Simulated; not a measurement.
C3H3F3, SMILES `F[C@H]1[C@H](F)[C@H]1F`, charge 0, multiplicity 1.

**Question.** Give a relaxed structure at PBE0-D4/def2-TZVP. (Estimate.)

**Answer.** The program gave:
Z-matrix (Å, degrees):
```
C
C 1 1.505
F 1 1.351 2 119.6
C 1 1.487 2 59.6 3 -106.5
H 1 1.085 2 117.0 3 143.6
F 2 1.351 1 119.6 3 -0.0
H 2 1.085 1 117.0 3 -143.6
F 4 1.356 1 120.1 2 -109.9
H 4 1.086 1 115.9 2 106.5
```
Point group Cs.
This is one stationary point; other conformers may exist.

Wall-clock time of a run on this molecule: PBE0-D4/def2-TZVP vibrational analysis, 1.7 min. It ran on 4 threads of Arm Neoverse V1. Shared host; development build.
